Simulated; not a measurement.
Total energies of `CC1N=C1N`.

```xyz
11

C    -0.3517    0.6158    1.4401
C     0.1619    0.7833    0.0385
N     1.5079    0.1616   -0.3345
C     0.4538   -0.3213   -0.8244
N     0.0157   -1.2719   -1.6547
H    -1.4351    0.7628    1.4878
H    -0.1219   -0.3814    1.8208
H     0.1115    1.3479    2.1073
H    -0.0349    1.7581   -0.4118
H     0.6578   -1.9792   -1.9715
H    -0.9649   -1.4757   -1.6976
```

The species carries charge 0 and has multiplicity 1. The geometry is a stationary point of PBE0-D4/def2-TZVP. It is one conformer, not always the lowest. Basis def2-TZVPP.

RPA on PBE orbitals: Hartree–Fock energy of these orbitals -225.97126 Eh, correlation -1.43689 Eh (frozen core).

```tsv
functional	energy without D4 (Eh)	D4 term (kJ/mol)
LDA (SPW92)	-225.48361	–
r2SCAN	-227.33251	-4.6
B97M-V	-227.45074	–
B3LYP	-227.46878	-28.9
HSE06 (plane-wave form)	-227.18486	-13.9
BHLYP	-227.31998	-19.7
CAM-B3LYP	-227.34806	-15.0
LC-ωPBE	-227.31785	–
ωB97X-V	-227.39543	–
ωB97M-V	-227.36958	–
```

Question: Give the same for PBE, revPBE, BLYP, PBE0, r2SCANh, r2SCAN0, B2PLYP, PBE-QIDH. (An estimate is asked.)

Answer: The calculation gave: 
```json
{"functional": "PBE", "energy without D4 (Eh)": "-227.18300", "D4 term (kJ/mol)": "-18.1"}
{"functional": "revPBE", "energy without D4 (Eh)": "-227.40432", "D4 term (kJ/mol)": "-63.9"}
{"functional": "BLYP", "energy without D4 (Eh)": "-227.37761", "D4 term (kJ/mol)": "-40.9"}
{"functional": "PBE0", "energy without D4 (Eh)": "-227.19737", "D4 term (kJ/mol)": "-15.1"}
{"functional": "r2SCANh", "energy without D4 (Eh)": "-227.32036", "D4 term (kJ/mol)": "-4.8"}
{"functional": "r2SCAN0", "energy without D4 (Eh)": "-227.30319", "D4 term (kJ/mol)": "-5.3"}
{"functional": "B2PLYP", "energy without D4 (Eh)": "-227.27068", "D4 term (kJ/mol)": "–"}
{"functional": "PBE-QIDH", "energy without D4 (Eh)": "-227.15912", "D4 term (kJ/mol)": "–"}
```

B3LYP takes the VWN-RPA correlation (the form of Gaussian; ORCA's B3LYP/G). HSE06 is the plane-wave form, built on full-range PBE exchange. The double hybrids freeze the cores in their second-order part.

LC-ωPBE has ω = 0.4 bohr⁻¹.

Wall-clock times of runs on this molecule (11 atoms): LC-wPBE/def2-TZVPP single point, 1.9 s; PBE0-D4/def2-TZVPP single point, 3.4 s; B97M-V/def2-TZVPP single point, 4.9 s; wB97M-V/def2-TZVPP single point, 11 s; PBE0-D4/def2-TZVP relaxation, 37 s; PBE0-D4/def2-TZVP vibrational analysis, 94 s. They ran on 4 threads of Intel Xeon Platinum 8259CL (where recorded). Some hosts were shared, so the times are rough. The program was a development build.
